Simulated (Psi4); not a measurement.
**H2O3 (trioxidane): SVWN5/cc-pVTZ**

What is the vertical singlet–triplet gap of H2O3 (trioxidane) at SVWN5/cc-pVTZ? 

Program for the calculation: Psi4 1.11.

## 1. Starting point

H2O3 has 5 atoms, charge 0, and is taken as a singlet. SMILES: `OOO`. The coordinates come from a PBE0-D4/def2-TZVP relaxation. This is one conformer, not always the lowest.

Bond lengths: O1–O2 1.402 Å, O2–O3 1.402 Å, O1–H4 0.969 Å, O3–H5 0.969 Å. Angles: O1–O2–O3 107.8°, O2–O1–H4 102.4°, O2–O3–H5 102.4°.

## 2. Energy and gradient at SVWN5/cc-pVTZ

Input file h2o3.inp:

```
memory 2200 MB

molecule m {
  O     -0.181130     1.089000    -0.266140
  O      0.631550    -0.044720    -0.410060
  O      0.061330    -1.080520     0.343910
  H     -0.888310     0.920970    -0.906370
  H      0.376540    -0.884730     1.238650
  symmetry c1
}

set globals {
  basis                cc-pVTZ
  puream               true
  e_convergence        1e-09
  d_convergence        1e-08
  scf_type             pk
  dft_radial_points    99
  dft_spherical_points 590
}

e_tot, wfn = gradient("scf", dft_functional={"name": "SVWN5", "x_functionals": {"LDA_X": {}}, "c_functionals": {"LDA_C_VWN": {}}}, return_wfn=True)
oeprop(wfn, "DIPOLE", "QUADRUPOLE", "MULLIKEN_CHARGES", title="SCF")
```

Run with:

```console
$ psi4 -n 1 h2o3.inp h2o3.out
```

h2o3.out:

```text
[...]
  Running in c1 symmetry.
[...]
  Nuclear repulsion =   80.017886790618746
[...]
  Multiplicity = 1
[...]
  Nalpha       = 13
  Nbeta        = 13
[...]
    Number of basis functions: 118
[...]
   @RKS iter   1:  -225.02997937230327   -2.17701e-01   6.01326e-03 ADIIS/DIIS
[...]
   @RKS iter  11:  -225.19404895941548   -8.44125e-12   2.51989e-09 DIIS
[...]
  @RKS Final Energy:  -225.19404895941548
   => Energetics <=
    Nuclear Repulsion Energy =             80.0178867906187463
    One-Electron Energy =                -470.4741338673076712
    Two-Electron Energy =                 189.9707712845717538
    DFT Exchange-Correlation Energy =     -24.7085731672983400
    Empirical Dispersion Energy =           0.0000000000000000
    VV10 Nonlocal Energy =                  0.0000000000000000
    Total Energy =                       -225.1940489594154826
[...]
  -Total Gradient:
     Atom            X                  Y                   Z
    ------   -----------------  -----------------  -----------------
       1       -0.006396019530    -0.007858636756    -0.008650873698
       2       -0.004076366164     0.000290545826     0.002646178906
       3        0.006079688056     0.007876995987     0.008846177525
       4        0.008716752335     0.002744200494     0.008304834456
       5       -0.004325168823    -0.003053026743    -0.011145593970
[...]
 Multipole Moments:
 ------------------------------------------------------------------------------------
     Multipole            Electronic (a.u.)      Nuclear  (a.u.)        Total (a.u.)
 ------------------------------------------------------------------------------------
 L = 1.  Multiply by 2.5417464519 to convert [e a0] to [Debye]
 Dipole X            :          0.4287575           -0.7671202           -0.3383627
 Dipole Y            :         -0.0303555            0.0543230            0.0239675
 Dipole Z            :         -0.2783941            0.4980865            0.2196924
 Magnitude           :                                                    0.4041392
 L = 2.  Multiply by 1.3450342976 to convert [e a0^2] to [Debye ang]
 Quadrupole XX       :        -25.8595773           14.0237898          -11.8357875
 Quadrupole XY       :         11.1129981          -12.3231541           -1.2101560
[...]
  Mulliken Charges: (a.u.)
   Center  Symbol    Alpha    Beta     Spin     Total
       1     O     4.09465  4.09465  0.00000 -0.18929
       2     O     4.03055  4.03055  0.00000 -0.06110
       3     O     4.09465  4.09465  0.00000 -0.18930
       4     H     0.39008  0.39008  0.00000  0.21984
       5     H     0.39008  0.39008  0.00000  0.21984
   Total alpha = 13.00000, Total beta = 13.00000, Total charge =  0.00000
    Psi4 run time: 0:00:14.88
```

Wall time 17 s (1 thread of AMD EPYC 9B45 (Zen 5), shared host); peak memory 0.67 GiB.

## 3. The triplet: the energy at USVWN5/cc-pVTZ

Input file calc.py:

```python
import psi4

psi4.set_memory('2200 MB')
psi4.set_num_threads(1)
psi4.core.set_output_file('output.dat', False)

mol = psi4.geometry("""
0 3
O
O 1 1.402313
O 2 1.402321 1 107.838
H 1 0.968624 2 102.41694 3 -81.61933
H 3 0.968633 2 102.41669 1 -81.61954
symmetry c1
no_reorient
no_com
""")

options = {'basis': 'cc-pVTZ', 'reference': 'uks', 'puream': True, 'e_convergence': 1e-09, 'd_convergence': 1e-08, 'scf_type': 'pk', 'dft_radial_points': 99, 'dft_spherical_points': 590, 'maxiter': 100}
psi4.set_options(options)

E, wfn = psi4.energy('scf', dft_functional={"name": "SVWN5", "x_functionals": {"LDA_X": {}}, "c_functionals": {"LDA_C_VWN": {}}}, return_wfn=True)
psi4.oeprop(wfn, 'WIBERG_LOWDIN_INDICES', 'MULLIKEN_CHARGES', 'DIPOLE', title='SCF')
print(f'scf energy: {E:.10f} Eh')
for k, v in sorted(psi4.core.scalar_variables().items()):
    print(f'{k:45s} {v:18.10f}')
```

Run with:

```console
$ python calc.py
```

output.dat:

```text
[...]
  Running in c1 symmetry.
[...]
  Nuclear repulsion =   80.017889178975153
[...]
  Multiplicity = 3
[...]
  Nalpha       = 14
  Nbeta        = 12
[...]
    Number of basis functions: 118
[...]
   @UKS iter   1:  -224.76051887144578    5.17592e-02   7.27548e-03 ADIIS/DIIS
[...]
   @UKS iter  14:  -225.00087052218564   -1.34435e-11   8.82256e-09 DIIS
[...]
   @S^2 Observed:                2.002528255E+00
[...]
    Orbital Energies [Eh]
    ---------------------
    Alpha Occupied:
       1A    -18.754973     2A    -18.653693     3A    -18.653675
       4A     -1.122028     5A     -0.950624     6A     -0.780813
       7A     -0.566804     8A     -0.479721     9A     -0.473932
      10A     -0.404756    11A     -0.301876    12A     -0.297142
      13A     -0.272285    14A     -0.052258
    Alpha Virtual:
      15A     -0.021317    16A     -0.000294    17A      0.039515
      18A      0.325247    19A      0.354478    20A      0.409993
      21A      0.419993    22A      0.437952    23A      0.485231
      24A      0.498472    25A      0.552664    26A      0.560602
[...]
  @UKS Final Energy:  -225.00087052218564
   => Energetics <=
    Nuclear Repulsion Energy =             80.0178891789751532
    One-Electron Energy =                -470.3348443838575008
    Two-Electron Energy =                 190.0581019294066891
    DFT Exchange-Correlation Energy =     -24.7420172467099846
    Empirical Dispersion Energy =           0.0000000000000000
    VV10 Nonlocal Energy =                  0.0000000000000000
    Total Energy =                       -225.0008705221856360
  UHF NO Occupations:
  HONO-2 :   12  A 1.9995306
  HONO-1 :   13  A 1.0000000
[...]
 Multipole Moments:
 ------------------------------------------------------------------------------------
     Multipole            Electronic (a.u.)      Nuclear  (a.u.)        Total (a.u.)
 ------------------------------------------------------------------------------------
 L = 1.  Multiply by 2.5417464519 to convert [e a0] to [Debye]
 Dipole X            :          0.0000177           -0.0000091            0.0000086
 Dipole Y            :          0.5747028           -0.7405007           -0.1657979
 Dipole Z            :          0.4187318           -0.5396046           -0.1208728
 Magnitude           :                                                    0.2051809
[...]
  Mulliken Charges: (a.u.)
   Center  Symbol    Alpha    Beta     Spin     Total
       1     O     4.34458  3.90911  0.43547 -0.25369
       2     O     4.47388  3.44536  1.02851  0.08076
       3     O     4.34462  3.90908  0.43554 -0.25370
       4     H     0.41846  0.36822  0.05023  0.21332
       5     H     0.41846  0.36822  0.05024  0.21331
   Total alpha = 14.00000, Total beta = 12.00000, Total charge = -0.00000
  Wiberg Bond Indices using Orthogonal Lowdin Orbitals:
  Total Bond Index:
[...]
```

Standard output:

```text
scf energy: -225.0008705222 Eh
CURRENT ENERGY                                   -225.0008705222
CURRENT REFERENCE ENERGY                         -225.0008705222
DD SOLVATION ENERGY                                 0.0000000000
DFT FUNCTIONAL TOTAL ENERGY                      -225.0008705222
DFT TOTAL ENERGY                                 -225.0008705222
DFT VV10 ENERGY                                     0.0000000000
DFT XC ENERGY                                     -24.7420172467
GRID ELECTRONS ALPHA                               14.0000000469
GRID ELECTRONS BETA                                12.0000000144
GRID ELECTRONS TOTAL                               26.0000000613
NUCLEAR REPULSION ENERGY                           80.0178891790
ONE-ELECTRON ENERGY                              -470.3348443839
PCM POLARIZATION ENERGY                             0.0000000000
PE ENERGY                                           0.0000000000
SCF ITERATION ENERGY                             -225.0008705222
SCF ITERATIONS                                     14.0000000000
SCF TOTAL ENERGY                                 -225.0008705222
TWO-ELECTRON ENERGY                               190.0581019294
XC GRID RADIAL POINTS                              99.0000000000
XC GRID SPHERICAL POINTS                          590.0000000000
XC GRID TOTAL POINTS                           281757.0000000000
```

It took 17 s on 1 thread of AMD EPYC 9B45 (Zen 5), shared host; peak memory 0.68 GiB.

## 4. Outcome

Level: SVWN5/cc-pVTZ.

```
                                        quantity          value
                           singlet: total energy  -225.19405 Eh
                          singlet: dipole moment         1.03 D
                            singlet: HOMO energy       -6.61 eV
                            singlet: LUMO energy       -1.09 eV
                          singlet: HOMO–LUMO gap        5.52 eV
               singlet: largest force on an atom     0.685 eV/Å
                           triplet: total energy  -225.00087 Eh
                          triplet: dipole moment         0.52 D
     triplet: HOMO energy (highest over α and β)       -1.42 eV
                                   triplet: ⟨S²⟩          2.003
vertical energy of the triplet above the singlet       5.257 eV
```

What this shows: At this shape the triplet lies 5.26 eV (507 kJ/mol) above the singlet. The largest force (singlet) is 0.69 eV/Å: the shape isn't a stationary point for this species at this level. Mulliken charges (triplet) run from -0.25 on O3 to +0.21 on H4; they depend strongly on the basis.
